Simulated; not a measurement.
Program: an electronic-structure code.

Input:

```yaml
crystal:
  periodic: [false, false, false]
  atoms:
    - { symbol: B, position_ang: [0.0, 0.0, -0.035996] }
    - { symbol: H, position_ang: [0.0, 0.0, 1.16369] }
    - { symbol: Cl, position_ang: [1.509832, 0.0, -0.898847] }
    - { symbol: Cl, position_ang: [-1.509832, 0.0, -0.898847] }
basis:
  gaussian: { orbitals: def2-SVP }
hamiltonian:
  xc: pbe0
  dispersion: d4
md:
  timestep: 50.0
  n_steps: 25
  ensemble: nve
  temperature: 200.0
  initial_velocities: maxwell_boltzmann
  seed: 90532
```

Launched with:

```bash
$ dft run input.yaml --threads 1 --pin off --max-ram 2048MiB --backend cpu --events-out ev --progress --plain --runs-dir out
```

Q: What happens when this is run, and what is wrong with the input?

A: The time step is many times too long. The program accepted the input, but its numbers aren't properties of this system. The run was cut off at its time limit.

```
md step     0: t =     0.00 fs  T =   200.0 K  F+E_penalty+E_count = -25722.39107043 eV  E_kin = 0.051704 eV  conserved = -25722.33936643 eV  (26 SCF iters)
md step     3: t =   150.00 fs  T = 190042.3 K  F+E_penalty+E_count = -25708.07617307 eV  E_kin = 49.129727 eV  conserved = -25658.94644645 eV  (179 SCF iters)
md step     4: t =   200.00 fs  T = 189459.2 K  F+E_penalty+E_count = -25705.94544927 eV  E_kin = 48.978985 eV  conserved = -25656.96646417 eV  (424 SCF iters)
md step     5: t =   250.00 fs  T = 11103356.1 K  F+E_penalty+E_count = -25682.06046037 eV  E_kin = 2870.439594 eV  conserved = -22811.62086642 eV  (233 SCF iters)
md step     6: t =   300.00 fs  T = 44628936.4 K  F+E_penalty+E_count = -25703.98256120 eV  E_kin = 11537.472547 eV  conserved = -14166.51001378 eV  (802 SCF iters)
md step     7: t =   350.00 fs  T = 44628836.5 K  F+E_penalty+E_count = -25703.96122990 eV  E_kin = 11537.446708 eV  conserved = -14166.51452157 eV  (419 SCF iters)
md step     8: t =   400.00 fs  T = 44628803.4 K  F+E_penalty+E_count = -25703.95322869 eV  E_kin = 11537.438156 eV  conserved = -14166.51507233 eV  (490 SCF iters)
md step     9: t =   450.00 fs  T = 44628786.2 K  F+E_penalty+E_count = -25703.94892696 eV  E_kin = 11537.433706 eV  conserved = -14166.51522068 eV  (567 SCF iters)
[... lines left out ...]
md step    10: t =   500.00 fs  T = 44628775.5 K  F+E_penalty+E_count = -25703.94622643 eV  E_kin = 11537.430948 eV  conserved = -14166.51527798 eV  (651 SCF iters)
md step    11: t =   550.00 fs  T = 44628768.2 K  F+E_penalty+E_count = -25703.94437291 eV  E_kin = 11537.429068 eV  conserved = -14166.51530494 eV  (574 SCF iters)
Error: SIGTERM received: run cancelled behind 584 evaluations of the mean field
```

The PBE0-D4/def2-SVP dynamics run behind this (4 atoms in its input) was stopped at its time limit after 90 s of wall time on one thread of Arm Neoverse V2, with a peak memory of 0.12 GiB. The host was shared with other jobs. The program was a development build.
